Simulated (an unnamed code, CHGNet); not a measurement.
Elastic constant C44 (GPa) of solids drawn from the class of elemental solids other than molecular ones, at two levels: the machine-learned potential CHGNet-r²SCAN (trained on r²SCAN data), and PBE (plane waves, PAW; the unnamed code).

```tsv
solid	CHGNet-r²SCAN	PBE	shift (%)
bcc Li	5.58	11.6	+108
hcp Sc	12.7	29.6	+133
white tin (β-Sn)	6.96	19.4	+179
fcc Ag	23.7	42.2	+78
hcp Tl	3.68	7.22	+96
hcp Os	50.2	258	+414
diamond-structure Si	23.0	74.2	+223
hcp Cd	0.92	8.52	+826
fcc Ni	64.4	133	+107
fcc Sr	8.51	9.95	+16.9
```

The shifts run from +16.9 % to +826 %, with a median of +120 %.

Over all 10 rows PBE is the larger in 10.

The unnamed code's runs of these crystals have no spin polarisation, but for fcc Ni.

Density-functional runs with spin start from parallel moments for fcc Ni.

Spin–orbit coupling is left out, also for the solids with elements from indium on (white tin (β-Sn), hcp Tl, hcp Os); its size isn't shown.

Each level is taken at its own relaxed cell. For tin, CHGNet-r²SCAN's cell has left the shape of white tin: it is much longer along c and shorter along a than PBE's, so that row compares two different structures. The unnamed code's density-functional and Hartree–Fock values are scalar-relativistic unless marked +SOC, with PAW data made under PBE.
